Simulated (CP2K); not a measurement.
# PM3 run of SiNH6S+ (SMILES [NH3+][SiH2]S)

Aim: the vertical electron affinity of SiNH6S+ at PM3, from 2 runs. 

The calculation is run with CP2K 2026.2.

4 further runs of the same task are left out: 2 that didn't finish, 2 set aside as unsound or not needed.

### 1 The molecule

The species is SiNH6S+ (9 atoms), meant as a singlet with charge +1. SMILES: `[NH3+][SiH2]S`. The coordinates come from a GFN2-xTB relaxation. This is one conformer, not always the lowest.

Bond lengths: N1–Si2 1.928 Å, Si2–S3 2.117 Å, N1–H4 1.022 Å, N1–H5 1.023 Å, N1–H6 1.023 Å, Si2–H7 1.451 Å, Si2–H8 1.451 Å, S3–H9 1.323 Å. Some angles: N1–Si2–S3 96.3°, N1–Si2–H7 100.7°, N1–Si2–H8 100.7°, S3–Si2–H7 117.2°, S3–Si2–H8 117.3°, Si2–N1–H4 112.5°, Si2–N1–H5 111.2°, Si2–N1–H6 111.2°, Si2–S3–H9 98.6°, H7–Si2–H8 117.9°.

### 2 Energy and gradient at PM3

File calc.inp:

```
&GLOBAL
 PROJECT_NAME calc
 RUN_TYPE ENERGY_FORCE
 PRINT_LEVEL MEDIUM
&END GLOBAL

&FORCE_EVAL
 METHOD QS
 &DFT
  CHARGE 1
  MULTIPLICITY 1
  &QS
   METHOD PM3
   EPS_DEFAULT 1.0E-10
   &SE
    &COULOMB
     CUTOFF [angstrom] 50
     RC_RANGE [angstrom] 0
    &END COULOMB
    &EXCHANGE
     CUTOFF [angstrom] 50
     RC_RANGE [angstrom] 0
    &END EXCHANGE
   &END SE
  &END QS
  &POISSON
   PERIODIC NONE
   POISSON_SOLVER ANALYTIC
  &END POISSON
  &SCF
   SCF_GUESS ATOMIC
   EPS_SCF 1.0E-06
   MAX_SCF 150
   &DIAGONALIZATION
    ALGORITHM STANDARD
   &END DIAGONALIZATION
   &MIXING
    METHOD DIRECT_P_MIXING
    ALPHA 0.4
   &END MIXING
  &END SCF
  &PRINT
   &MOMENTS
    PERIODIC F
    REFERENCE COM
    MAX_MOMENT 1
   &END MOMENTS
   &MO ON
    ENERGIES T
    OCCUPATION_NUMBERS T
    NDIGITS 6
    &EACH
     QS_SCF 0
    &END EACH
    ADD_LAST NUMERIC
   &END MO
   &HIRSHFELD OFF
   &END HIRSHFELD
  &END PRINT
 &END DFT
 &SUBSYS
  &CELL
   ABC [angstrom] 14.6 15 15.9
   PERIODIC NONE
  &END CELL
  &COORD
   N     -0.502730     0.884910    -0.719410
   Si     0.103370    -0.784330     0.030640
   S      0.987140     0.046230     1.765330
   H     -0.985150     0.760000    -1.611420
   H      0.279850     1.524020    -0.878820
   H     -1.147040     1.363230    -0.084930
   H      0.997980    -1.241660    -1.016740
   H     -1.159490    -1.480010     0.195700
   H      1.426070    -1.072390     2.319650
  &END COORD
  &TOPOLOGY
   &CENTER_COORDINATES
   &END CENTER_COORDINATES
  &END TOPOLOGY
 &END SUBSYS
 &PRINT
  &FORCES ON
  &END FORCES
 &END PRINT
&END FORCE_EVAL
```

Run with:

```sh
$ OMP_NUM_THREADS=1 cp2k.psmp -i calc.inp > calc.out 2>&1
```

The program printed:

```text
CP2K| version string:                                       CP2K version 2026.2
 CP2K| Input file name                                                  calc.inp

 GLOBAL| Basis set file name                                           BASIS_SET
 GLOBAL| Potential file name                                           POTENTIAL
 GLOBAL| Coordinate file name                                      __STD_INPUT__
 GLOBAL| Method name                                                        CP2K
 GLOBAL| Project name                                                       calc
 GLOBAL| Run type                                                   ENERGY_FORCE
 GLOBAL| FFT library                                                       FFTW3
 GLOBAL| Diagonalization library                                       ScaLAPACK
 GLOBAL| Global print level                                               MEDIUM
 GLOBAL| Total number of message passing processes                             1
 GLOBAL| Number of threads for this process                                    1
 GLOBAL| CPU model name                          AMD EPYC 9R45 96-Core Processor

 CELL| Volume [angstrom^3]:                                          3482.100000
 CELL| Vector a [angstrom]:      14.600     0.000     0.000   |a| =    14.600000
 CELL| Vector b [angstrom]:       0.000    15.000     0.000   |b| =    15.000000
 CELL| Vector c [angstrom]:       0.000     0.000    15.900   |c| =    15.900000
 CELL| Angle (b,c), alpha [degree]:                                    90.000000
 CELL| Angle (a,c), beta  [degree]:                                    90.000000
 CELL| Angle (a,b), gamma [degree]:                                    90.000000
 CELL| Numerically orthorhombic:                                             YES
 CELL| Periodicity                                                          NONE

 GENERATE|  Preliminary Number of Bonds generated:                             0
 GENERATE|  Achieved consistency in connectivity generation.

                                   2008 - 2015

 SEMIEMPIRICAL|                             Coulomb Integral cutoff/taper values
 SEMIEMPIRICAL| Cutoff [a.u.]                                             94.486
 SEMIEMPIRICAL| Taper  [a.u.]                                             94.486
 SEMIEMPIRICAL| Range  [a.u.]                                              0.000

 SEMIEMPIRICAL|                            Exchange Integral cutoff/taper values
 SEMIEMPIRICAL| Cutoff [a.u.]                                             94.486
 SEMIEMPIRICAL| Taper  [a.u.]                                             94.486
 SEMIEMPIRICAL| Range  [a.u.]                                              0.000

 ATOMIC KIND INFORMATION

  1. Atomic kind: N                                     Number of atoms:       1

     Orbital Basis Set                                           Nitrogen_STO-6G

       Number of orbital shell sets:                                           2
       Number of orbital shells:                                               2
       Number of primitive Cartesian functions:                               12
       Number of Cartesian basis functions:                                    4
       Number of spherical basis functions:                                    4
       Norm type:                                                              2

     AE Potential information for                                       Nitrogen
       Gaussian exponent of the core charge distribution:               3.555556
       Electronic configuration (s p d ...):                       2   3   0   0

  2. Atomic kind: Si                                    Number of atoms:       1

     Orbital Basis Set                                            Silicon_STO-6G

       Number of orbital shell sets:                                           2
       Number of orbital shells:                                               2
       Number of primitive Cartesian functions:                               12
       Number of Cartesian basis functions:                                    4
       Number of spherical basis functions:                                    4
       Norm type:                                                              2

     AE Potential information for                                        Silicon
       Gaussian exponent of the core charge distribution:               1.623245
       Electronic configuration (s p d ...):                       2   2   0   0

  3. Atomic kind: S                                     Number of atoms:       1

     Orbital Basis Set                                             Sulfur_STO-6G

       Number of orbital shell sets:                                           2
       Number of orbital shells:                                               2
       Number of primitive Cartesian functions:                               12
       Number of Cartesian basis functions:                                    4
       Number of spherical basis functions:                                    4
       Norm type:                                                              2

     AE Potential information for                                         Sulfur
       Gaussian exponent of the core charge distribution:               1.922338
       Electronic configuration (s p d ...):                       2   4   0   0

  4. Atomic kind: H                                     Number of atoms:       6

     Orbital Basis Set                                           Hydrogen_STO-6G

       Number of orbital shell sets:                                           1
       Number of orbital shells:                                               1
       Number of primitive Cartesian functions:                                6
       Number of Cartesian basis functions:                                    1
       Number of spherical basis functions:                                    1
       Norm type:                                                              2

     AE Potential information for                                       Hydrogen
       Gaussian exponent of the core charge distribution:              12.500000
       Electronic configuration (s p d ...):                       1   0   0   0

 MOLECULE KIND INFORMATION

 All atoms are their own molecule, skipping detailed information

 TOTAL NUMBERS AND MAXIMUM NUMBERS

  Total number of            - Atomic kinds:                                   4
                             - Atoms:                                          9
                             - Shell sets:                                    12
                             - Shells:                                        12
                             - Primitive Cartesian functions:                 72
                             - Cartesian basis functions:                     18
                             - Spherical basis functions:                     18

  Maximum angular momentum of the orbital basis functions:                     1

 MODULE QUICKSTEP: ATOMIC COORDINATES IN ANGSTROM

   Atom Kind Element         X             Y             Z       Z(eff)     Mass
      1    1 N     7      6.663980      8.362905      6.876475   5.0000  14.0067
      2    2 Si   14      7.270080      6.693665      7.626525   4.0000  28.0855
      3    3 S    16      8.153850      7.524225      9.361215   6.0000  32.0650
      4    4 H     1      6.181560      8.237995      5.984465   1.0000   1.0079
      5    4 H     1      7.446560      9.002015      6.717065   1.0000   1.0079
      6    4 H     1      6.019670      8.841225      7.510955   1.0000   1.0079
      7    4 H     1      8.164690      6.236335      6.579145   1.0000   1.0079
      8    4 H     1      6.007220      5.997985      7.791585   1.0000   1.0079
      9    4 H     1      8.592780      6.405605      9.915535   1.0000   1.0079

 SCF PARAMETERS         Density guess:                                    ATOMIC
                        --------------------------------------------------------
                        max_scf:                                             150
                        max_scf_history:                                       0
                        max_diis:                                              4
                        --------------------------------------------------------
                        eps_scf:                                        1.00E-06
                        eps_scf_history:                                0.00E+00
                        eps_diis:                                       1.00E-01
                        eps_eigval:                                     1.00E-05
                        --------------------------------------------------------
                        level_shift [a.u.]:                             0.000000
                        --------------------------------------------------------
                        Mixing method:                           DIRECT_P_MIXING
                        --------------------------------------------------------
                        No outer SCF

 PW_GRID| Information for grid number                                          1
 PW_GRID| Cutoff [a.u.]                                                      1.0
 PW_GRID| spherical cutoff:                                                   NO
 PW_GRID|   Bounds   1             -7       7                Points:          15
 PW_GRID|   Bounds   2             -7       7                Points:          15
 PW_GRID|   Bounds   3             -7       7                Points:          15
 PW_GRID| Volume element (a.u.^3)   6.962         Volume (a.u.^3)     23498.3759
 PW_GRID| Grid span                                                    FULLSPACE

 POISSON| Solver                                                        ANALYTIC
 POISSON| Periodicity                                                       NONE

 Extrapolation method: initial_guess

 Number of electrons:                                                         20
 Number of occupied orbitals:                                                 10
 Number of molecular orbitals:                                                10

 Number of orbital functions:                                                 18
 Number of independent orbital functions:                                     18

 SCF WAVEFUNCTION OPTIMIZATION

  Step     Update method      Time    Convergence         Total energy    Change
  ------------------------------------------------------------------------------
     1 P_Mix/Diag. 0.40E+00    0.0     0.77465897       -14.2962490459 -1.43E+01
     2 P_Mix/Diag. 0.40E+00    0.0     0.47487167       -15.7146054103 -1.42E+00
     3 P_Mix/Diag. 0.40E+00    0.0     0.28737756       -16.7652567411 -1.05E+00
     4 P_Mix/Diag. 0.40E+00    0.0     0.17298169       -17.4697615744 -7.05E-01
     5 P_Mix/Diag. 0.40E+00    0.0     0.10375112       -17.9200520524 -4.50E-01
     6 P_Mix/Diag. 0.40E+00    0.0     0.06202842       -18.2005965491 -2.81E-01
     7 DIIS/Diag.  0.36E-02    0.0     0.04734998       -18.3728897666 -1.72E-01
     8 DIIS/Diag.  0.59E-03    0.0     0.00235189       -18.6382031508 -2.65E-01
     9 DIIS/Diag.  0.50E-03    0.0     0.00886776       -18.6382018567  1.29E-06
    10 DIIS/Diag.  0.19E-02    0.0     0.00794484       -18.6381708697  3.10E-05
    11 DIIS/Diag.  0.30E-03    0.0     0.00114972       -18.6382042228 -3.34E-05
    12 DIIS/Diag.  0.12E-04    0.0     0.00003998       -18.6382055839 -1.36E-06
    13 DIIS/Diag.  0.36E-05    0.0     0.00001245       -18.6382055856 -1.71E-09
    14 DIIS/Diag.  0.49E-06    0.0     0.00000179       -18.6382055857 -1.37E-10
    15 DIIS/Diag.  0.69E-07    0.0     0.00000012       -18.6382055858 -5.51E-12

  *** SCF run converged in    15 steps ***

  Core-core repulsion energy [eV]:                            947.64264235434007
  Core Hamiltonian energy [eV]:                              -733.71690330211766
  Two-electron integral energy [eV]:                        -1442.19421128706335
  Electronic energy [eV]:                                   -1454.81400894564922

  Total energy [eV]:                                         -507.17136659130927

  Atomic reference energy [eV]:                               513.33154785072156
  Heat of formation [kcal/mol]:                               142.05716584100844

 MO| EIGENVALUES AND OCCUPATION NUMBERS
 MO|
 MO|  Index      Eigenvalue [a.u.]        Eigenvalue [eV]             Occupation
 MO|      1              -1.352961             -36.815928               2.000000
 MO|      2              -1.136717             -30.931653               2.000000
 MO|      3              -0.836936             -22.774194               2.000000
 MO|      4              -0.835067             -22.723342               2.000000
 MO|      5              -0.791165             -21.528689               2.000000
 MO|      6              -0.688532             -18.735896               2.000000
 MO|      7              -0.662214             -18.019751               2.000000
 MO|      8              -0.637435             -17.345476               2.000000
 MO|      9              -0.571924             -15.562851               2.000000
 MO|     10              -0.499641             -13.595916               2.000000
 MO| Sum:                                                              20.000000
 MO| E(Fermi):           -0.499641 a.u.        -13.595916 eV

 POPULATION ANALYSIS

  # Atom   Element   Kind        Atomic population                    Net charge
       1      N         1                 4.581470                      0.418530
       2      Si        2                 3.200711                      0.799289
       3      S         3                 6.149346                     -0.149346
       4      H         4                 0.950963                      0.049037
       5      H         4                 0.948457                      0.051543
       6      H         4                 0.948491                      0.051509
       7      H         4                 1.151082                     -0.151082
       8      H         4                 1.151062                     -0.151062
       9      H         4                 0.918418                      0.081582
 # Total charge                          20.000000                      1.000000

 SE_DIPOLE| Dipole type                                             non-periodic
 SE_DIPOLE| Moment [a.u.]           1.14139726      -0.38944153       1.95654462
 SE_DIPOLE| Moment [Debye]          2.90114218      -0.98986154       4.97303990
 SE_DIPOLE| Derivative [a.u.]       0.00000000       0.00000000       0.00000000

 ENERGY| Total FORCE_EVAL ( QS ) energy [hartree]            -18.638205585752079

 FORCES| Atomic forces [hartree/bohr]
 FORCES|   Atom     x               y               z               |f|
 FORCES|      1 -2.31294417E-03  5.19195775E-03 -2.95664503E-03   6.40686241E-03
 FORCES|      2 -9.62890457E-03  2.35281355E-02 -1.25353315E-02   2.83447261E-02
 FORCES|      3  7.41999640E-03 -2.72875325E-03  1.26989491E-02   1.49588017E-02
 FORCES|      4  6.89841042E-03  1.58728960E-03  1.26908629E-02   1.45315366E-02
 FORCES|      5 -1.08529568E-02 -8.37534432E-03  7.66613722E-04   1.37302862E-02
 FORCES|      6  7.70012995E-03 -6.34917202E-03 -9.54010959E-03   1.38064361E-02
 FORCES|      7  2.54395599E-03 -7.07344193E-03 -4.03054015E-03   8.52939310E-03
 FORCES|      8 -3.55379058E-03 -7.74805262E-03 -6.16135685E-04   8.54642440E-03
 FORCES|      9  1.78610332E-03  1.96738130E-03  3.52233619E-03   4.41221107E-03
 FORCES| Sum    -6.24500451E-17 -3.71230824E-16  2.08166817E-17
 FORCES| Total atomic force                                       3.77022104E-16

 MEMORY| Estimated peak process memory [MiB]                                 187

 -------------------------------------------------------------------------------
 ----                             MULTIGRID INFO                            ----
 -------------------------------------------------------------------------------
 total grid count     :          1806              cutoff [a.u.]            1.00

 -------------------------------------------------------------------------------
 -                                                                             -
 -                                T I M I N G                                  -
 -                                                                             -
 -------------------------------------------------------------------------------
 SUBROUTINE                       CALLS  ASD         SELF TIME        TOTAL TIME
                                MAXIMUM       AVERAGE  MAXIMUM  AVERAGE  MAXIMUM
 CP2K                                 1  1.0    0.003    0.003    0.026    0.026
 qs_forces                            1  2.0    0.000    0.000    0.018    0.018
 qs_energies                          1  3.0    0.000    0.000    0.017    0.017
 scf_env_do_scf                       1  4.0    0.000    0.000    0.015    0.015
 scf_env_do_scf_inner_loop           15  5.0    0.000    0.000    0.015    0.015
 qs_scf_new_mos                      15  6.0    0.000    0.000    0.011    0.011
 calculate_dm_sparse                 15  7.0    0.000    0.000    0.006    0.006
 cp_dbcsr_plus_fm_fm_t               15  8.0    0.000    0.000    0.006    0.006
 dbcsr_multiply_generic              15  9.0    0.000    0.000    0.005    0.005
 qs_init_subsys                       1  2.0    0.000    0.000    0.004    0.004
 rebuild_ks_matrix                   16  6.8    0.000    0.000    0.004    0.004
 build_se_fock_matrix                16  7.8    0.000    0.000    0.004    0.004
 qs_ks_update_qs_env                 15  6.0    0.000    0.000    0.003    0.003
 build_fock_matrix_coulomb           16  8.8    0.001    0.001    0.003    0.003
 make_m2s                            30 10.0    0.000    0.000    0.002    0.002
 -------------------------------------------------------------------------------

 -------------------------------------------------------------------------------
```

It took 0.86 s on 1 thread of AMD EPYC 9R45 (Zen 5), shared host; peak memory 0.19 GiB.

(Part 1 of 2 ends here.)
